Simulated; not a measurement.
Species: N$_{2}$, charge 0, multiplicity 3. 
Structure (B3LYP-D3(BJ)/def2-TZVP minimum search):
```
N
N 1 1.2725
```
Charge 0, spin multiplicity 3.

Parts of the frozen-core correlation energy in def2-QZVPP (hartree). Frozen orbitals: 2; correlated occupied orbitals by spin: 6 and 4; virtual: 106 and 108. The reference for this excited triplet is the lowest unrestricted HF solution found, which is stable but spin-contaminated. A nearly spin-pure solution (<S^2> 2.015, -108.79209 hartree) is a saddle point in the orbitals and gives a much smaller T1 diagnostic; the values below belong to the contaminated reference.

```
term                            value
-------------------------  ----------
reference (HF)             -108.79600
MP2 opposite-spin            -0.22984
MP2 same-spin                -0.07276
CCSD correlation             -0.34614
(T)                          -0.01949
T1 diagnostic                   0.067
largest doubles amplitude       0.149
<S^2> of the reference          2.303
```
